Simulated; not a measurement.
## CHBSi, triplet in cc-pVDZ: errors against UCCSDT(Q)

Geometry: that of the CHBSi, singlet, kept fixed.

```yaml
atoms:
  - { symbol: B, position_ang: [0.0000, 0.7156, 0.9924] }
  - { symbol: Si, position_ang: [0.0000, 0.0255, -0.6858] }
  - { symbol: C, position_ang: [0.0000, -0.6882, 0.8920] }
  - { symbol: H, position_ang: [0.0000, -0.1841, -2.1638] }
```

Basis cc-pVDZ. Only valence electrons are correlated (noble-gas cores frozen), which leaves 12 electrons in 44 orbitals. Prefix R: restricted or restricted open-shell reference; prefix U: unrestricted. Active spaces: frontier = (10e, 10o) about the gap.

Full CI isn't at hand for all of this; UCCSDT(Q) serves as the reference, and is uncertain by about the last step of the cluster series. The frozen core follows each run's orbitals, which can shift R against U totals by a few meV.

For open shells CISD is restricted-active-space CI with the open shells as a complete middle space.

```
UHF ⟨S²⟩                          : 2.049
T1 diagnostic (RCCSD)             : 0.0424
largest doubles amplitude (RCCSD) : 0.064
T1 diagnostic (UCCSD)             : 0.0331
```

```tsv
level	E − E(RHF) (eV)
UHF	-0.2350
RMP2	-7.1602
UMP2	-7.1145
RCCSD	-7.9071
UCCSD	-7.9191
RCCSD(T)	-8.3648
UCCSD(T)	-8.3614
```

(1) Estimate how far UCCSDT(Q) in cc-pVDZ lies from RCCSD(T). The table doesn't fix it; the size of (T) and the diagnostics are the guide.

(1) UCCSDT(Q) in cc-pVDZ lies 8.0 kJ/mol below RCCSD(T), which is 18 % of the (T) step (-44.2 kJ/mol). T1 is raised, but (T) still catches most of what CCSD lacks. The miss exceeds 1 kcal/mol.

The other levels:

| level | E − E(UCCSDT(Q)) (kJ/mol) | share of correlation (%) | wall time |
| --- | --- | --- | --- |
| CISD | 129.6 | 84.10 | 2.5 s |
| BCCD(T) | 7.3 | 99.10 | 3.2 s |
| RCCSDT | 4.2 | 99.49 | – |
| UCCSDT | 4.0 | 99.51 | – |
| RCCSDT(Q) | 0.4 | 99.96 | 32 s |
| CASSCF (frontier space) | 535.9 | 34.26 | – |
| NEVPT2 (frontier space) | 130.4 | 84.00 | 18 s |

The correlation energy at UCCSDT(Q), counted from RHF, is -8.448 eV. That run took 29 s on 1 thread of Intel Xeon 6975P-C, shared host.

Times hold each run's SCF and search for its determinant on a shared host, so for small cases they say little of a method's own cost; they ran on 1 thread of Intel Xeon 6975P-C.
